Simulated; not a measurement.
Input (RPA@PBE/cc-pVTZ):

Input:
```yaml
crystal:
  periodic: [false, false, false]
  atoms:
    - {symbol: C, position_ang: [-0.00606224, -0.08532816, -1.27779952]}
    - {symbol: C, position_ang: [-0.01196846, 0.00039183, -0.00961282]}
    - {symbol: H, position_ang: [0.06598111, 0.81576917, -1.88655018]}
    - {symbol: H, position_ang: [-0.09649583, -1.05817381, -1.76064226]}
    - {symbol: O, position_ang: [0.10755480, 0.07163896, 1.20502751]}
    - {symbol: H, position_ang: [-0.72173954, 0.17891092, 1.73144643]}
basis:
  gaussian:
    orbitals: cc-pVTZ
hamiltonian:
  xc: pbe
total_charge: 1
magnetization: {spin_polarized: false}
correlation: {method: rpa, electrons: outside_noble_gas}
```

End of the output:

```
Functional definition: PBE
integrals: 0.10 GiB planned
765 factors; integrals over basis functions are off by at most 1.2e-3 eV
mean field: 0.42 GiB planned
mean field evaluation 1: about -4143.6019 eV, gradient 8.5e1 eV
mean field evaluation 2: about -4143.5979 eV, gradient 8.5e1 eV
mean field evaluation 4: about -4154.0184 eV, gradient 3.5e1 eV
mean field evaluation 8: about -4156.3084 eV, gradient 1.1e-1 eV
mean field evaluation 16: about -4156.3055 eV, gradient 5.0e-6 eV
mean field -4156.30549049 eV, -152.7414095306 hartree, gradient 5.5e-6 eV, S^2 0.000000; 0 other end points of the search recorded, 0 dependent functions left out
3 core orbitals not correlated
reference -4136.52235163 eV, -152.0143925867 hartree; 8, 8 occupied and 121, 121 virtual orbitals, 765 factors
Total energy: -4159.54310106 eV, -152.8603895245 hartree
```
